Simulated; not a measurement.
**Appearance energy of a fragment ion: C6H10 → [C4H9]+ + C2H + e⁻**

Species: C6H10 `C#CC(C)(C)C`, singlet; [C4H9]+ `C[C+](C)C`, singlet; C2H `[C]#C`, doublet. 

Shapes, held fixed at every level: PBE0-D4/def2-TZVP. Programs: an electronic-structure code. Electronic energies: no zero-point or thermal term.

(1) Estimate ΔE of this reaction.

Results:

(1) B2PLYP/def2-TZVPP gives ΔE = +12.08 eV; the levels span +10.17 to +12.27. The median of the levels is +12.07. No measured value is set beside it here. Spin contamination: C2H (⟨S²⟩ up to 1.11). Open shells run unrestricted unless RO is named. The onset seen in experiment also holds zero-point changes and kinetic shifts.

```
               level                    kind  ΔE (eV)
       HF/def2-TZVPP            Hartree–Fock   +10.17
   PBE-D4/def2-TZVPP                     GGA   +12.06
r2SCAN-D4/def2-TZVPP                meta-GGA   +11.91
 B3LYP-D4/def2-TZVPP           global hybrid   +12.12
 BHLYP-D4/def2-TZVPP           global hybrid   +12.02
  PBE0-D4/def2-TZVPP           global hybrid   +12.17
  wB97X-V/def2-TZVPP  range-separated hybrid   +12.27
   B2PLYP/def2-TZVPP           double hybrid   +12.08
```

Timing: 27 timed runs behind this (inputs of 3 to 16 atoms) needed 0.75 s to 11 min of wall time each (median 3.9 s), on 2 threads of AMD EPYC 7R13 (where recorded), plus one NVIDIA H100 GPU for 9 of the runs. Some hosts and some GPUs were shared, and the program was a development build.
